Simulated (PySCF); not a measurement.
PBE against PBE0 for molecules with a metal or metalloid centre: dipole moment.

Values in D, from PySCF. Where two bases are given, the first is that of PBE. PBE0 is a level with its own limits.

```csv
system,basis,PBE,PBE0,PBE − PBE0
Al(H)2(Cl) singlet,def2-TZVP,1.16,1.28,-0.12
CO[Si](C)(C[SiH3])OC singlet,def2-SVP,1.90,1.98,-0.08
Si(F)3(nPr) singlet,def2-TZVP,2.71,2.82,-0.11
Al(H)2(NHiPr) singlet,def2-TZVP,1.49,1.48,0.01
In(H)(SH)2 singlet,def2-TZVP,2.37,2.59,-0.22
In(H)(Me)(Et) singlet,def2-TZVP,0.78,0.73,0.04
Ge(Et)(OH)(OMe)2 singlet,def2-SVP,1.18,1.20,-0.03
phosphine singlet,def2-TZVP,0.67,0.68,-0.02
Zn(F)2 singlet,def2-TZVP,0.00,0.00,0.00
W(Cp)2(H)2 singlet,def2-SVP,2.96,3.07,-0.11
B(Et)3 singlet,def2-SVP,0.11,0.10,0.01
C[SiH2]O[Si](C)(O)O singlet,def2-SVP,0.77,0.84,-0.07
Ge(Cl)2(OH)(NH2) singlet,def2-TZVP,1.50,1.51,-0.01
Se(iPr)(OSiH3) singlet,def2-TZVP,1.94,2.06,-0.12
Sn(CF3)(Me)3 singlet,def2-SVP,3.08,3.48,-0.40
[CH3][Ge]([CH3])([CH3])/[CH]=C/[Si](Cl)(Cl)Cl singlet,def2-SVP,2.61,2.73,-0.12
Se(Me)(SH) singlet,def2-TZVP,1.70,1.78,-0.08
C[SiH2][SiH2][Al]([CH3])[CH3] singlet,def2-SVP,1.62,1.57,0.05
Bi(Cl)3 singlet,def2-TZVP,3.77,4.01,-0.25
Zn(F)(Br) singlet,def2-TZVP,0.93,0.93,0.00
Cd(Me)(OSiH3) singlet,def2-TZVP,3.28,3.25,0.04
Si(F)(Cl)(Me)(Vi) singlet,def2-TZVP,2.59,2.74,-0.15
Ga(F)2(OSiH3) singlet,def2-TZVP,1.43,1.52,-0.09
Sn(H)(F)(Et)2 singlet,def2-SVP,3.31,3.56,-0.25
```

The mean difference from PBE0 is -0.09 D (median -0.08) and the mean absolute one 0.10 D (median 0.08); PBE lies above in 5 and below in 19 of 24 cases. It is closest for Zn(F)2 singlet (0.00), Zn(F)(Br) singlet (0.00), Al(H)2(NHiPr) singlet (0.01) and furthest off for Sn(CF3)(Me)3 singlet (-0.40), Sn(H)(F)(Et)2 singlet (-0.25), Bi(Cl)3 singlet (-0.25).
